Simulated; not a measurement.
The input, for the program:

```yaml
crystal:
  periodic: [false, false, false]
  atoms:
    - {symbol: C, position_ang: [0.000000, 0.000000, 1.847367]}
    - {symbol: Al, position_ang: [0.000000, 0.000000, -0.054933]}
    - {symbol: N, position_ang: [0.000000, 0.000000, -1.792433]}
basis:
  gaussian: {orbitals: def2-mTZVP}
total_charge: 1
magnetization: {spin_polarized: false, initial_magnetization: 3}
hamiltonian: {xc: hf}
output: {orbitals: {seedname: orbitals}}
```

```sh
$ dft run in.yaml --threads 1 --pin off --events-out ev --progress --plain --max-ram 2393MiB
```

Output:

```
518 factors; integrals over basis functions are off by at most 1.1e-3 eV
mean field evaluation 1: about -9067.2822 eV, gradient 5.2e1 eV
mean field evaluation 2: about -9067.3348 eV, gradient 5.2e1 eV
mean field evaluation 4: about -9074.2847 eV, gradient 2.4e1 eV
mean field evaluation 8: about -9072.3260 eV, gradient 4.0e1 eV
mean field evaluation 16: about -9077.8861 eV, gradient 6.1e-3 eV
mean field evaluation 32: about -9078.0766 eV, gradient 2.7e-5 eV
mean field evaluation 64: about -9080.3493 eV, gradient 8.5e0 eV
mean field evaluation 96: about -9080.4466 eV, gradient 1.0e0 eV
mean field evaluation 128: about -9079.5463 eV, gradient 2.2e0 eV
mean field evaluation 160: about -9080.5916 eV, gradient 1.9e0 eV
mean field evaluation 192: about -9079.9189 eV, gradient 1.9e-1 eV
mean field evaluation 224: about -9079.2356 eV, gradient 3.6e0 eV
mean field evaluation 256: about -9079.6195 eV, gradient 1.4e0 eV
mean field evaluation 288: about -9074.0694 eV, gradient 2.2e0 eV
mean field evaluation 320: about -9080.6406 eV, gradient 2.0e-6 eV
mean field -9080.64057352 eV, -333.7073859975 hartree, gradient 2.0e-6 eV, S^2 3.750000; 5 other end points of the search recorded, 0 dependent functions left out
reference -9080.64057352 eV, -333.7073859975 hartree; 14, 11 occupied and 46, 49 virtual orbitals, 518 factors
Total energy: -9080.64057352 eV, -333.7073859975 hartree
```

Ran on 1 thread of Arm Neoverse V1, shared host: 2.8 s wall, 0.09 GiB peak host memory.
